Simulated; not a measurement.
The input, for the program:

```yaml
crystal:
  periodic: [false, false, false]
  atoms:
    - {symbol: In, position_ang: [0.000000, 0.025670, -0.057956]}
    - {symbol: H, position_ang: [0.000000, -2.601558, -0.416884]}
    - {symbol: H, position_ang: [0.579509, -0.161309, 3.509421]}
    - {symbol: H, position_ang: [-0.579509, -0.161309, 3.509421]}
basis:
  gaussian: {orbitals: def2-SVP}
magnetization: {spin_polarized: false, initial_magnetization: 2}
correlation: {method: sc_nevpt2, electrons: all, active_space: {window: {electrons: 4, orbitals: 4}, places: [1, 2]}}
```

```sh
$ dft run in.yaml --threads 1 --pin off --events-out ev --progress --plain --max-ram 2393MiB
```

Problem. One thing in this input was set wrong on purpose, beside settings that are merely unusual. What is the gravest fault, and what does the program do?

Solution. Two definitions of the active space. How the run ends: refused.
```
Error: invalid value for `correlation.active_space`: name one of window, places and ras
```

Run time: the run behind this (4 atoms in its input) lasted 0.03 s of wall time on one thread of Arm Neoverse V2. The host was shared, so the time is rough. The program was a development build.
